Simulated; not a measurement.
Reactions of C3H3FO, SMILES `C#COCF`.

Isolated molecules relaxed with PBE0-D4/def2-TZVP; ΔE leaves out vibrations. CCSD(T)/CBS adds triple-zeta CCSD(T) − MP2 to the extrapolated MP2 energy (def2 sets, frozen cores). This one scheme is used for every species. Functionals use def2-TZVPP. One conformer a species, not always the lowest.

```
                              reaction  CCSD(T)/CBS(def2) (kcal/mol)
                 `C#COCF` → `FC1C=CO1`                             ?
         `C#COCF` + H₂ → `C#COC` + H–F                         -22.2
`C#COCF` + H₂ → fluoromethane + `C#CO`                         -18.3
    `C#COCF` + CH₃SH → `C#COCCS` + H–F                         -12.0
```

(1) Fill in the missing values. (An estimate is asked.)

Largest T1 diagnostic: 0.014, for `FC1C=CO1`.

## Answers

(1) The program gave: `C#COCF` → `FC1C=CO1`: -17.8 kcal/mol.

Wall-clock times of runs on species here: PBE0-D4/def2-TZVP vibrational analysis (7 runs), 0.15 s to 2.1 min each. They ran on 2 to 4 threads of various Arm Neoverse and Intel Xeon processors (where recorded). Some shared hosts; development build.
